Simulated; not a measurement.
Input file:

```yaml
crystal:
  periodic: [false, false, false]
  atoms:
    - {symbol: O, position_ang: [0.002347, -0.255367, 0.990166]}
    - {symbol: B, position_ang: [0.001483, -0.197726, -0.331595]}
    - {symbol: P, position_ang: [0.049474, -0.103201, -2.110374]}
    - {symbol: H, position_ang: [-0.053303, 0.556294, 1.451804]}
basis:
  gaussian: {orbitals: cc-pVDZ, point_charges: [{charge: -0.50, position_ang: [4.442, -0.928, -0.039]}]}
magnetization: {spin_polarized: false, initial_magnetization: 1}
correlation: {active_space: {window: {electrons: 4, orbitals: 3}}}
scf: {lower_state_search: off}
```

```sh
$ dft run in.yaml --threads 1 --pin off --events-out ev --progress --plain --max-ram 2393MiB
```

Task: How does this run end?

Result: Stopped by an error. The input was made wrong on purpose (impossible active window), so the run isn't a sound calculation of what was asked.
```
these checks for a lower state are left out or cut short: stability, starts, cluster_reference, orbital_swaps, neighbouring_geometries, increment
496 factors; integrals over basis functions are off by at most 1.2e-3 eV
mean field evaluation 1: about -11994.9783 eV, gradient 2.6e1 eV
mean field evaluation 2: about -11995.0335 eV, gradient 2.7e1 eV
mean field evaluation 4: about -11996.6056 eV, gradient 2.6e0 eV
mean field evaluation 8: about -11996.6448 eV, gradient 3.1e-1 eV
mean field evaluation 16: about -11996.6465 eV, gradient 2.6e-6 eV
mean field -11996.64652730 eV, -440.8686282593 hartree, gradient 2.6e-6 eV, S^2 0.750000; 0 other end points of the search recorded, 0 dependent functions left out
reference -11996.64652730 eV, -440.8686282593 hartree; 15, 14 occupied and 36, 37 virtual orbitals, 496 factors
Error: 4 electrons in 3 orbitals form no window around the highest filled level of the reference
```

Run time: the calculation behind this (4 atoms in its input) lasted 0.3 s of wall time on one thread of Arm Neoverse V1. The host was shared, and the program was a development build.
